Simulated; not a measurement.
# C₂H₂ClNS: how energies converge with the basis set

One table from this session's results is given with a row withheld; the runs are named, their logs left out.

The runs use an electronic-structure code, Gaussian basis; one geometry, several basis sets.

Levels to be run: PBE0-D4/def2-SVP; ωB97M-V/def2-SVP; PBE0-D4/def2-QZVPP; ωB97M-V/def2-QZVPP; the functionals' def2-TZVPP values are taken from earlier runs.

### Structure used throughout

An earlier PBE0-D4 in a triple-zeta def2 set relaxation fixed the geometry.

SMILES `N=C=C(S)Cl`, 7 atoms, charge 0, spin multiplicity 1.

Atoms are counted from 1 here; the program's logs count them from 0.

Bond lengths: N1–C2 1.213 Å, N1–H6 1.018 Å, C2–C3 1.313 Å, C3–S4 1.740 Å, C3–Cl5 1.735 Å, S4–H7 1.349 Å. Angles: C2–N1–H6 117.6°, N1–C2–C3 174.0°, C2–C3–S4 119.3°, C2–C3–Cl5 118.8°, S4–C3–Cl5 121.7°, C3–S4–H7 97.9°.

The first run:

The input, in.yaml:

```yaml
crystal:
  periodic: [false, false, false]
  atoms:
    - {symbol: N, position_ang: [-0.447881, -0.511302, 1.831782]}
    - {symbol: C, position_ang: [-0.117505, -0.046791, 0.761460]}
    - {symbol: C, position_ang: [0.320685, 0.347129, -0.412099]}
    - {symbol: S, position_ang: [-0.521237, -0.156179, -1.849530]}
    - {symbol: Cl, position_ang: [1.665767, 1.441415, -0.478553]}
    - {symbol: H, position_ang: [-1.181885, -0.030262, 2.347915]}
    - {symbol: H, position_ang: [0.343254, -1.112110, -2.246676]}
basis:
  gaussian: {orbitals: def2-SVP}
hamiltonian: {xc: pbe0, dispersion: d4}
output: {orbitals: {seedname: orbitals}}
```

Run with:

```sh
dft run in.yaml --threads 2 --pin off --events-out ev --progress --plain --max-ram 4352MiB
```

Among the steps run: PBE0-D4 in def2-SVP; ωB97M-V in def2-SVP; PBE0-D4 in def2-QZVPP; ωB97M-V in def2-QZVPP.

One table of the session follows, with a row left open; its other results are not shown here.

| functional | basis | HOMO (eV) |
| --- | --- | --- |
| PBE0-D4 | def2-SVP | -6.71 |
| PBE0-D4 | def2-TZVPP | ? |
| PBE0-D4 | def2-QZVPP | -6.93 |
| ωB97M-V | def2-SVP | -8.76 |
| ωB97M-V | def2-TZVPP | -8.98 |
| ωB97M-V | def2-QZVPP | -9.04 |

**Question.** Estimate the row for PBE0-D4, def2-TZVPP.

**Answer.** HOMO (eV): -6.89. In the column «HOMO (eV)» it lies between PBE0-D4, def2-QZVPP (-6.93) and PBE0-D4, def2-SVP (-6.71).

Wall time of the runs with 7 atoms in the input: PBE0-D4/def2-SVP single point, 1.4 s; PBE0-D4/def2-TZVPP single point, 4 s; wB97M-V/def2-SVP single point, 6.5 s; PBE0-D4/def2-QZVPP single point, 10 s; wB97M-V/def2-TZVPP single point, 15 s; wB97M-V/def2-QZVPP single point, 23 s. They ran on 2 threads of Arm Neoverse V1. This isn't a like-for-like benchmark. The hosts were shared, and the program was a development build.
